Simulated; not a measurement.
# CH4BF: reaction (reductive elimination)

Aim: the minimum-energy path and barrier of the reaction (reductive elimination). The ends are relaxed first, then joined by a nudged elastic band. Meant to form: H2–C3; to break: B1–H2, B1–C3. The start is a guess near the saddle point, from which both ends are pulled out.

All numbers below are computed with an electronic-structure code (RKS r2SCANh-D4/def2-SVP).

## 1. The system as given

Bond lengths: B1–C3 1.800 Å, C3–H4 1.110 Å, C3–H5 1.110 Å, C3–H6 1.110 Å, B1–F7 1.320 Å. Angles: B1–C3–H4 106.2°, B1–C3–H5 77.6°, B1–C3–H6 138.2°, H4–C3–H5 109.4°, H4–C3–H6 109.4°, H5–C3–H6 109.4°, C3–B1–F7 156.1°.

Structure file:

```xyz
7

B     0.0000    0.0000    0.0000
H     0.6594    0.0000    1.2237
C     1.7899    0.0000    0.1905
H     2.1194   -1.0462    0.0203
H     1.6534    0.5080   -0.7869
H     2.5594    0.5381    0.7823
F    -1.1431    0.0000   -0.6600
```

## 2. Pulling towards end A

Springs on the bonds that form and break draw the guess towards this end; the thresholds are loose.

The input, input.yaml:

```yaml
crystal:
  periodic: [false, false, false]
  atoms:
    - { symbol: B, position_ang: [0.0, 0.0, 0.0] }
    - { symbol: H, position_ang: [0.6594, 0.0, 1.2237] }
    - { symbol: C, position_ang: [1.7899, 0.0, 0.1905] }
    - { symbol: H, position_ang: [2.1194, -1.0462, 0.0203] }
    - { symbol: H, position_ang: [1.6534, 0.508, -0.7869] }
    - { symbol: H, position_ang: [2.5594, 0.5381, 0.7823] }
    - { symbol: F, position_ang: [-1.1431, 0.0, -0.66] }
basis:
  gaussian: { orbitals: def2-SVP }
hamiltonian:
  xc: r2scanh
  dispersion: d4
relax:
  f_tol: 0.15
  max_steps: 25
  restrain:
    - { distance: [1, 2], at: 2.31, k: 30.0 }
    - { distance: [0, 1], at: 1.19, k: 30.0 }
    - { distance: [0, 2], at: 1.6, k: 30.0 }
output:
  orbitals: {}
```

Command:

```
$ dft run input.yaml --threads 1 --pin off --max-ram 2048MiB --backend cpu --events-out ev --progress --plain --runs-dir out
```

Log:

```text
Warning: RAYON_NUM_THREADS=1 ignored (pool sized by the plan → 1); use --threads N
The last accepted step is kept in <dir> (removed where the run ends without a failure and the disk answers)
Engine: dft, aarch64-unknown-linux-gnu
Functional definition: r2SCANh
  parameter a = 0.1
  parameter k0 = 0.174
  parameter k1 = 0.065
  parameter a1 = 4.9479
  exchange = (1 - a)*r2scan_x(k0 = k0, k1 = k1, a1 = a1) + a*exact_x
  correlation = r2scan_c
694 factors; integrals over basis functions are off by at most 3.4e-4 eV
mean field evaluation 1: about -4478.9731 eV, gradient 4.8e1 eV
mean field evaluation 2: about -4472.1973 eV, gradient 6.5e1 eV
mean field evaluation 4: about -4484.5787 eV, gradient 4.5e0 eV
mean field evaluation 8: about -4484.6251 eV, gradient 2.7e-1 eV
mean field evaluation 16: about -4484.6252 eV, gradient 6.8e-5 eV
mean field -4484.62522037 eV, -164.8069370606 hartree, gradient 6.8e-5 eV, S^2 0.000000; 0 other end points of the search recorded, 0 dependent functions left out
the calculation of the forces begins
reference -4484.62522781 eV, -164.8069373340 hartree; 12, 12 occupied and 50, 50 virtual orbitals, 694 factors
relax step   1: F+E_penalty+E_count = -4484.64316350 eV  Δ(F+E_penalty+E_count) = +0.000e0 eV  max|allowed force component| = 7.482e0 eV/Å  E_restraint = 10.29100458 eV  max|allowed force component, restraints' pulls added| = 2.554e1 eV/Å  Δτ_max = 0.0000 Å  (26 SCF iters, accepted)
  distance H 1 - C 2 = 1.5315 Å
  distance B 0 - H 1 = 1.3901 Å
  distance B 0 - C 2 = 1.8000 Å
these checks for a lower state are left out or cut short: starts, cluster_reference, orbital_swaps, neighbouring_geometries, increment
694 factors; integrals over basis functions are off by at most 4.1e-4 eV
mean field -4486.96445197 eV, -164.8929022363 hartree, gradient 6.7e-6 eV, S^2 0.000000; 0 other end points of the search recorded, 0 dependent functions left out
the calculation of the forces begins
reference -4486.96445934 eV, -164.8929025072 hartree; 12, 12 occupied and 50, 50 virtual orbitals, 694 factors
relax step   2: F+E_penalty+E_count = -4486.98165806 eV  Δ(F+E_penalty+E_count) = -2.338e0 eV  max|allowed force component| = 4.715e0 eV/Å  E_restraint = 3.99565250 eV  max|allowed force component, restraints' pulls added| = 1.581e1 eV/Å  Δτ_max = 0.1949 Å  (33 SCF iters, accepted)
  distance H 1 - C 2 = 1.8364 Å
  distance B 0 - H 1 = 1.2980 Å
  distance B 0 - C 2 = 1.7745 Å
these checks for a lower state are left out or cut short: starts, cluster_reference, orbital_swaps, neighbouring_geometries, increment
694 factors; integrals over basis functions are off by at most 4.3e-4 eV
mean field -4488.61880599 eV, -164.9536986250 hartree, gradient 7.0e-6 eV, S^2 0.000000; 0 other end points of the search recorded, 0 dependent functions left out
the calculation of the forces begins
reference -4488.61881331 eV, -164.9536988939 hartree; 12, 12 occupied and 50, 50 virtual orbitals, 694 factors
relax step   3: F+E_penalty+E_count = -4488.63570521 eV  Δ(F+E_penalty+E_count) = -1.654e0 eV  max|allowed force component| = 3.169e0 eV/Å  E_restraint = 0.98044527 eV  max|allowed force component, restraints' pulls added| = 7.766e0 eV/Å  Δτ_max = 0.1918 Å  (28 SCF iters, accepted)
  distance H 1 - C 2 = 2.0918 Å
  distance B 0 - H 1 = 1.2530 Å
  distance B 0 - C 2 = 1.7174 Å
these checks for a lower state are left out or cut short: starts, cluster_reference, orbital_swaps, neighbouring_geometries, increment
694 factors; integrals over basis functions are off by at most 4.5e-4 eV
mean field evaluation 32: about -4490.0561 eV, gradient 8.1e0 eV
mean field -4490.27377955 eV, -165.0145177816 hartree, gradient 7.8e-6 eV, S^2 0.000000; 0 other end points of the search recorded, 0 dependent functions left out
the calculation of the forces begins
reference -4490.27378688 eV, -165.0145180508 hartree; 12, 12 occupied and 50, 50 virtual orbitals, 694 factors
relax step   4: F+E_penalty+E_count = -4490.29067963 eV  Δ(F+E_penalty+E_count) = -1.655e0 eV  max|allowed force component| = 2.019e0 eV/Å  E_restraint = 0.05370145 eV  max|allowed force component, restraints' pulls added| = 2.300e0 eV/Å  Δτ_max = 0.1942 Å  (27 SCF iters, accepted)
  distance H 1 - C 2 = 2.2684 Å
  distance B 0 - H 1 = 1.2296 Å
  distance B 0 - C 2 = 1.6168 Å
these checks for a lower state are left out or cut short: starts, cluster_reference, orbital_swaps, neighbouring_geometries, increment
694 factors; integrals over basis functions are off by at most 4.3e-4 eV
mean field -4490.81219818 eV, -165.0343043012 hartree, gradient 1.3e-5 eV, S^2 0.000000; 0 other end points of the search recorded, 0 dependent functions left out
the calculation of the forces begins
reference -4490.81220547 eV, -165.0343045692 hartree; 12, 12 occupied and 50, 50 virtual orbitals, 694 factors
relax step   5: F+E_penalty+E_count = -4490.82916348 eV  Δ(F+E_penalty+E_count) = -5.385e-1 eV  max|allowed force component| = 8.094e-1 eV/Å  E_restraint = 0.03607373 eV  max|allowed force component, restraints' pulls added| = 9.693e-1 eV/Å  Δτ_max = 0.1711 Å  (26 SCF iters, accepted)
  distance H 1 - C 2 = 2.3392 Å
  distance B 0 - H 1 = 1.2053 Å
  distance B 0 - C 2 = 1.5637 Å
these checks for a lower state are left out or cut short: starts, cluster_reference, orbital_swaps, neighbouring_geometries, increment
694 factors; integrals over basis functions are off by at most 4.3e-4 eV
mean field -4490.81778789 eV, -165.0345097195 hartree, gradient 1.5e-5 eV, S^2 0.000000; 0 other end points of the search recorded, 0 dependent functions left out
the calculation of the forces begins
reference -4490.81779518 eV, -165.0345099874 hartree; 12, 12 occupied and 50, 50 virtual orbitals, 694 factors
relax step   6: F+E_penalty+E_count = -4490.83474301 eV  Δ(F+E_penalty+E_count) = -5.580e-3 eV  max|allowed force component| = 8.503e-1 eV/Å  E_restraint = 0.03764527 eV  max|allowed force component, restraints' pulls added| = 8.092e-1 eV/Å  Δτ_max = 0.0685 Å  (25 SCF iters, accepted)
  distance H 1 - C 2 = 2.3460 Å
  distance B 0 - H 1 = 1.2006 Å
  distance B 0 - C 2 = 1.5668 Å
these checks for a lower state are left out or cut short: starts, cluster_reference, orbital_swaps, neighbouring_geometries, increment
694 factors; integrals over basis functions are off by at most 4.1e-4 eV
mean field -4490.83786324 eV, -165.0352474749 hartree, gradient 5.2e-5 eV, S^2 0.000000; 0 other end points of the search recorded, 0 dependent functions left out
the calculation of the forces begins
reference -4490.83787054 eV, -165.0352477431 hartree; 12, 12 occupied and 50, 50 virtual orbitals, 694 factors
relax step   7: F+E_penalty+E_count = -4490.85480627 eV  Δ(F+E_penalty+E_count) = -2.006e-2 eV  max|allowed force component| = 8.816e-1 eV/Å  E_restraint = 0.02671047 eV  max|allowed force component, restraints' pulls added| = 1.293e-1 eV/Å  Δτ_max = 0.1630 Å  (27 SCF iters, accepted)
  distance H 1 - C 2 = 2.3373 Å
  distance B 0 - H 1 = 1.1878 Å
  distance B 0 - C 2 = 1.5679 Å
694 factors; integrals over basis functions are off by at most 4.1e-4 eV
mean field evaluation 64: about -4490.8272 eV, gradient 2.2e0 eV
mean field -4490.83786324 eV, -165.0352474749 hartree, gradient 5.2e-5 eV, S^2 0.000000; 1 other end points of the search recorded, 0 dependent functions left out
the calculation of the forces begins
reference -4490.83787054 eV, -165.0352477431 hartree; 12, 12 occupied and 50, 50 virtual orbitals, 694 factors
Total energy: -4490.85481357 eV, -165.0358703880 hartree
Atom 0 at     0.232715    -0.006260     0.338189 Å, force     0.881635     0.014671    -0.313565 eV/Å
Atom 1 at     0.041463    -0.261857     1.482333 Å, force    -0.600410    -0.101958     0.523475 eV/Å
Atom 2 at     1.738212     0.032497    -0.097941 Å, force    -0.201988     0.048079    -0.230137 eV/Å
Atom 3 at     2.149925    -0.985489     0.035681 Å, force    -0.051745     0.057636    -0.003886 eV/Å
Atom 4 at     1.957564     0.362791    -1.122734 Å, force    -0.058013    -0.006848     0.010723 eV/Å
Atom 5 at     2.303026     0.655475     0.615709 Å, force    -0.033415    -0.011726    -0.035940 eV/Å
Atom 6 at    -0.784505     0.202743    -0.481337 Å, force     0.063936     0.000146     0.049329 eV/Å
Dipole moment:     0.237859    -0.026620     0.054042 e Å
```

Run time: 21 s. Hardware: 1 thread of Arm Neoverse V1, shared host; peak memory 0.14 GiB.

The steps of the relaxation:

```
step  energy from step 1 (eV)  largest force component (eV/Å)
   1                   0.0000                          7.4817
   2                  -2.3385                          4.7149
   3                  -3.9925                          3.1693
   4                  -5.6475                          2.0189
   5                  -6.1860                          0.8094
   6                  -6.1916                          0.8503
   7                  -6.2116                          0.8816
```

Step 1 is the start. Energies and forces in the table leave out the springs, which the log lists apart; the run stops on the force with the springs' pull added.

After: Bond lengths: B1–H2 1.188 Å, B1–C3 1.568 Å, C3–H4 1.106 Å, C3–H5 1.099 Å, C3–H6 1.103 Å, B1–F7 1.323 Å. Angles: H2–B1–C3 115.3°, H2–B1–F7 120.5°, C3–B1–F7 124.2°, B1–C3–H4 107.5°, B1–C3–H5 117.3°, B1–C3–H6 109.0°, H4–C3–H5 108.4°, H4–C3–H6 104.5°, H5–C3–H6 109.4°.

Pairs that crossed the distance rule for bonds on the way: came closer B1–H2.

## 3. Relaxing end A

It starts where the restrained run ended.

The input, input.yaml:

```yaml
crystal:
  periodic: [false, false, false]
  atoms:
    - { symbol: B, position_ang: [0.232715, -0.00626, 0.338189] }
    - { symbol: H, position_ang: [0.041463, -0.261857, 1.482333] }
    - { symbol: C, position_ang: [1.738212, 0.032497, -0.097941] }
    - { symbol: H, position_ang: [2.149925, -0.985489, 0.035681] }
    - { symbol: H, position_ang: [1.957564, 0.362791, -1.122734] }
    - { symbol: H, position_ang: [2.303026, 0.655475, 0.615709] }
    - { symbol: F, position_ang: [-0.784505, 0.202743, -0.481337] }
basis:
  gaussian: { orbitals: def2-SVP }
hamiltonian:
  xc: r2scanh
  dispersion: d4
relax:
  f_tol: 0.03
  max_steps: 50
```

Command:

```
$ dft run input.yaml --threads 1 --pin off --max-ram 2048MiB --backend cpu --events-out ev --progress --plain --runs-dir out
```

Log, shortened:

```text
Warning: RAYON_NUM_THREADS=1 ignored (pool sized by the plan → 1); use --threads N
[...]
[... 1 set-up line as earlier in the session ...]
[...]
686 factors; integrals over basis functions are off by at most 4.3e-4 eV
[...]
mean field -4490.83786666 eV, -165.0352476006 hartree, gradient 4.1e-5 eV, S^2 0.000000; 0 other end points of the search recorded, 0 dependent functions left out
[...]
reference -4490.83787397 eV, -165.0352478691 hartree; 12, 12 occupied and 50, 50 virtual orbitals, 686 factors
[...]
Atom 2 at     1.750127     0.024929    -0.090644 Å, force     0.003740     0.003382    -0.004241 eV/Å
Atom 3 at     2.192343    -0.977797     0.033093 Å, force     0.004026    -0.002053     0.000820 eV/Å
Atom 4 at     1.884675     0.345926    -1.131783 Å, force     0.000471    -0.001617     0.002849 eV/Å
Atom 5 at     2.335020     0.680446     0.573789 Å, force     0.002104     0.000060    -0.000883 eV/Å
Atom 6 at    -0.714680     0.239220    -0.485895 Å, force    -0.004782     0.002130    -0.002491 eV/Å
Dipole moment:     0.257927    -0.030439     0.055434 e Å
```

Run time: 17 s. Hardware: 1 thread of Arm Neoverse V1, shared host; peak memory 0.14 GiB.

The steps of the relaxation:

```
step  energy from step 1 (eV)  largest force component (eV/Å)
   1                   0.0000                          0.8815
   2                  -0.0437                          0.4067
   3                  -0.0467                          0.4184
   4                  -0.0523                          0.1503
   5                  -0.0529                          0.0620
   6                  -0.0531                          0.0049
```

Step 1 is the start.

After: Bond lengths: B1–H2 1.212 Å, B1–C3 1.556 Å, C3–H4 1.103 Å, C3–H5 1.098 Å, C3–H6 1.101 Å, B1–F7 1.327 Å. Angles: H2–B1–C3 123.4°, H2–B1–F7 116.1°, C3–B1–F7 120.5°, B1–C3–H4 108.9°, B1–C3–H5 114.0°, B1–C3–H6 110.2°, H4–C3–H5 108.9°, H4–C3–H6 105.1°, H5–C3–H6 109.5°.

(Continued in part 2 of 4.)
